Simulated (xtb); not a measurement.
xtb input (GFN2-xTB):

```bash
xtb mol.xyz --gfn 2 --sp --chrg 0 --uhf 0
```
mol.xyz:
```
4

Al    -0.00000000     0.00000000     0.00000000
F     -0.00033933     1.63398176     0.02535082
F      1.41503821    -0.81619414    -0.04509083
F     -1.41469888    -0.81778762     0.01974001
```

End of the output:

```
         :::::::::::::::::::::::::::::::::::::::::::::::::::::
         ::                     SUMMARY                     ::
         :::::::::::::::::::::::::::::::::::::::::::::::::::::
         :: total energy             -15.502070071128 Eh    ::
         :: gradient norm              0.002587040007 Eh/a0 ::
         :: HOMO-LUMO gap              5.509165732804 eV    ::
         ::.................................................::
         :: SCC energy               -15.546959413048 Eh    ::
         :: -> isotropic ES            0.080601782590 Eh    ::
         :: -> anisotropic ES          0.002724294204 Eh    ::
         :: -> anisotropic XC         -0.005096241444 Eh    ::
         :: -> dispersion             -0.001232100631 Eh    ::
         :: repulsion energy           0.044889341920 Eh    ::
         :: add. restraining           0.000000000000 Eh    ::
         :: total charge               0.000000000000 e     ::
         :::::::::::::::::::::::::::::::::::::::::::::::::::::

           -------------------------------------------------
          |                Property Printout                |
           -------------------------------------------------

    * Orbital Energies and Occupations

         #    Occupation            Energy/Eh            Energy/eV
      -------------------------------------------------------------
         1        2.0000           -0.8622083             -23.4619
         2        2.0000           -0.8404672             -22.8703
         3        2.0000           -0.8404672             -22.8703
         4        2.0000           -0.5839214             -15.8893
         5        2.0000           -0.5546683             -15.0933
         6        2.0000           -0.5546683             -15.0933
         7        2.0000           -0.5501480             -14.9703
         8        2.0000           -0.5501480             -14.9703
         9        2.0000           -0.5440644             -14.8047
        10        2.0000           -0.5387261             -14.6595
        11        2.0000           -0.5387261             -14.6595
        12        2.0000           -0.5342036             -14.5364 (HOMO)
        13                         -0.3317455              -9.0273 (LUMO)
Note: The following floating-point exceptions are signalling: IEEE_DENORMAL
normal termination of xtb
        14                         -0.1701638              -4.6304
        15                         -0.0653512              -1.7783
        16                         -0.0653512              -1.7783
        17                         -0.0612159              -1.6658
        18                         -0.0612159              -1.6658
        19                          0.3710752              10.0975
        20                          0.9660329              26.2871
        21                          0.9660329              26.2871
      -------------------------------------------------------------
                  HL-Gap            0.2024581 Eh            5.5092 eV
             Fermi-level           -0.4329746 Eh          -11.7818 eV

     #   Z          covCN         q      C6AA      α(0)
     1  13 Al       2.016     0.620   159.979    30.349
     2   9 F        0.672    -0.207    11.325     3.973
     3   9 F        0.672    -0.207    11.325     3.973
     4   9 F        0.672    -0.207    11.325     3.973

 Mol. C6AA /au·bohr⁶  :        467.724374
 Mol. C8AA /au·bohr⁸  :      25411.647219
 Mol. α(0) /au        :         42.266580

Wiberg/Mayer (AO) data.
largest (>0.10) Wiberg bond orders for each atom

 ---------------------------------------------------------------------------
     #   Z sym  total        # sym  WBO       # sym  WBO       # sym  WBO
 ---------------------------------------------------------------------------
     1  13 Al   3.831 --     2 F    1.277     4 F    1.277     3 F    1.277
     2   9 F    1.370 --     1 Al   1.277
     3   9 F    1.370 --     1 Al   1.277
     4   9 F    1.370 --     1 Al   1.277
 ---------------------------------------------------------------------------

Topologies differ in total number of bonds
Writing topology from bond orders to xtbtopo.mol

molecular dipole:
                 x           y           z       tot (Debye)
 q only:       -0.000       0.000       0.000
   full:       -0.000       0.000       0.000       0.000
molecular quadrupole (traceless):
                xx          xy          yy          xz          yz          zz
 q only:       -1.477      -0.002      -1.478       0.102      -0.069       2.955
  q+dip:       -1.647      -0.002      -1.648       0.113      -0.077       3.295
   full:       -3.534      -0.004      -3.537       0.243      -0.165       7.071

           -------------------------------------------------
          | TOTAL ENERGY              -15.502070071128 Eh   |
          | GRADIENT NORM               0.002587040007 Eh/α |
          | HOMO-LUMO GAP               5.509165732804 eV   |
           -------------------------------------------------

------------------------------------------------------------------------
------------------------------------------------------------------------
 total:
 SCF:
```
